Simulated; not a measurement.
`CC(F)=C=N` + H₂ → `CC=C=N` + H–F  (hydrogenolysis of a C–F bond)

Calculated with an electronic-structure code (gas phase, PBE0-D4/def2-TZVP geometries, no zero-point term in ΔE). CBS: MP2 limit from def2 TZ/QZ plus the TZ coupled-cluster correction, frozen cores. This one scheme is used for every species. One conformer a species, not always the lowest.

| species | CCSD(T)/CBS(def2) energy (Eh) |
| --- | --- |
| `CC(F)=C=N` | -270.98196 |
| H₂ | -1.17544 |
| `CC=C=N` | -171.81187 |
| H–F | -100.39570 |

**Question.** Work out ΔE.

**Answer.** ΔE = (-171.81187) + (-100.39570) − (-270.98196) − (-1.17544) = -0.05017 Eh = -31.5 kcal/mol.

Largest T1 diagnostic among the species: 0.013.

From r2SCAN to r2SCAN0 (25 % exact exchange), in def2-TZVPP and without D4, ΔE moves by −2.3 kcal/mol. At CCSD(T), def2-SVP lies +4.3 kcal/mol from the extrapolated value and def2-TZVPP +0.9 kcal/mol.

Wall-clock times of runs on species here: PBE0-D4/def2-TZVP vibrational analysis (4 runs), 0.15 s to 2.3 min each. They ran on 2 threads of Arm Neoverse V1 or Arm Neoverse V2 (where recorded). Some shared hosts; development build.
